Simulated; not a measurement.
Geometry (Å), basis aug-cc-pV(Q+d)Z:
```xyz
5

Si     0.00000     0.00000     0.00000
Cl     1.15094     1.17922     1.18989
Cl    -1.17037    -1.19282     1.15692
Cl     1.19577    -1.15393    -1.17031
Cl    -1.17634     1.16753    -1.17649
```

Output of a run of the program:

```
WARN dft: RAYON_NUM_THREADS=4 ignored (pool sized by the plan → 4); use --threads N
Functional definition: HF
integrals: 1.08 GiB planned
2455 factors; their error is unknown
mean field: 6.54 GiB planned
mean field evaluation 1: about -57874.9328 eV, gradient 1.2e1 eV
mean field evaluation 2: about -57875.7335 eV, gradient 6.8e0 eV
mean field evaluation 4: about -57876.1677 eV, gradient 1.6e0 eV
mean field evaluation 8: about -57876.5778 eV, gradient 6.9e-1 eV
mean field evaluation 16: about -57877.5589 eV, gradient 8.7e-2 eV
mean field evaluation 32: about -57878.1291 eV, gradient 2.9e-1 eV
mean field evaluation 64: about -57878.1329 eV, gradient 2.9e-2 eV
mean field evaluation 96: about -57878.1331 eV, gradient 8.0e-3 eV
mean field evaluation 128: about -57876.9304 eV, gradient 3.0e0 eV
mean field evaluation 160: about -57873.4920 eV, gradient 2.3e1 eV
mean field evaluation 192: about -57874.3895 eV, gradient 1.1e1 eV
mean field evaluation 224: about -57877.1146 eV, gradient 9.1e-3 eV
mean field evaluation 256: about -57876.1987 eV, gradient 1.2e0 eV
mean field evaluation 288: about -57875.6934 eV, gradient 9.9e0 eV
mean field evaluation 320: about -57875.1763 eV, gradient 1.3e1 eV
mean field evaluation 352: about -57875.5376 eV, gradient 6.3e0 eV
mean field evaluation 384: about -57876.0527 eV, gradient 9.7e-1 eV
mean field evaluation 416: about -57878.1335 eV, gradient 1.9e-5 eV
mean field evaluation 448: about -57876.7142 eV, gradient 1.1e-5 eV
mean field -57878.13347448 eV, -2126.9821739793 hartree, gradient 7.3e-6 eV, S^2 2.017954; 5 other end points of the search recorded, 0 dependent functions left out
reference -57878.13347448 eV, -2126.9821739793 hartree; 42, 40 occupied and 403, 405 virtual orbitals, 2455 factors
Total energy: -57878.13347448 eV, -2126.9821739793 hartree
```

Question: Write an input that produces this run.

Answer: Several could match; the one computed here: 
```yaml
crystal:
  periodic: [false, false, false]
  atoms:
    - {symbol: Si, position_ang: [0.00000000, 0.00000000, 0.00000000]}
    - {symbol: Cl, position_ang: [1.15093841, 1.17921709, 1.18988796]}
    - {symbol: Cl, position_ang: [-1.17036909, -1.19282125, 1.15691797]}
    - {symbol: Cl, position_ang: [1.19576949, -1.15392888, -1.17031150]}
    - {symbol: Cl, position_ang: [-1.17633881, 1.16753303, -1.17649443]}
basis:
  gaussian:
    orbitals: aug-cc-pV_Q+d_Z.json
hamiltonian:
  xc: hf
magnetization: {spin_polarized: true, initial_magnetization: 2}
``` A basis named .json is the Basis Set Exchange file of that set.

Keys are those of the program.
